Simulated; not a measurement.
`CCC(Cl)Cl` + H₂ → `ClCCl` + ethane at 500 K and 1 bar (hydrogenolysis of a C–C bond).

Gas-phase electronic energies from the program, PBE0-D4/def2-TZVP geometries. CBS: MP2 limit from def2 TZ/QZ plus the TZ coupled-cluster correction, frozen cores. This one scheme is used for every species. Each species was taken in one conformer, which may not be the lowest.

| species | CCSD(T)/CBS energy (Eh) | H − E (kJ/mol) | S (J/(mol·K)) |
| --- | --- | --- | --- |
| `CCC(Cl)Cl` | -1037.33197 | 268.1 | 391.2 |
| H₂ | -1.17544 | 41.0 | 145.5 |
| `ClCCl` | -958.80256 | 101.1 | 300.0 |
| `CC` | -79.71954 | 220.5 | 259.9 |

H − E and S are ideal-gas, rigid-rotor, harmonic terms from PBE0-D4/def2-TZVP, for one conformer and one mirror image of each species. For small species the MP2-based limit differs from directly extrapolated CCSD(T) by up to some mEh (0.8 for H₂); such offsets cancel only in part. 1 Eh = 2625.50 kJ/mol, R = 8.31446 J/(mol·K).

Task: By hand: ΔE, ΔH, ΔS and ΔG.

Result: ΔE = (-958.80256) + (-79.71954) − (-1037.33197) − (-1.17544) = -0.01469 Eh = -38.6 kJ/mol. Δ(H − E) = 101.1 + 220.5 − 268.1 − 41.0 = 12.5, so ΔH = -26.1 kJ/mol. ΔS = 300.0 + 259.9 − 391.2 − 145.5 = 23.2 J/(mol·K). ΔG = -26.1 − 500 × (23.2)/1000 = -37.7 kJ/mol.

Task: By hand: the equilibrium constant, and the temperature at which ΔG would vanish if ΔH and ΔS stayed fixed.

Result: log₁₀ K = −ΔG/(RT ln 10) = 3.9. ΔH and −TΔS have one sign here, so there is no such temperature.

TΔS isn't small against ΔH here. A doubt of 5 kJ/mol in ΔE shifts log₁₀ K by 0.5 here. Other conformers and mirror images would add mixing entropy, several J/(mol·K) or more a flexible species. These are equilibria of isolated gas molecules and say nothing of rates. Largest T1 diagnostic: 0.009 (customary marks: 0.02 for closed shells, 0.045 for open ones).

Wall-clock times of runs on species here (2 to 11 atoms): PBE0-D4/def2-TZVP relaxation (4 runs), 0.15 to 20 s each; PBE0-D4/def2-TZVP vibrational analysis (4 runs), 0.15 s to 2.7 min each. They ran on 2 to 4 threads of Arm Neoverse N1 or Arm Neoverse V1 (where recorded). Some hosts were shared with other jobs. The program was a development build.
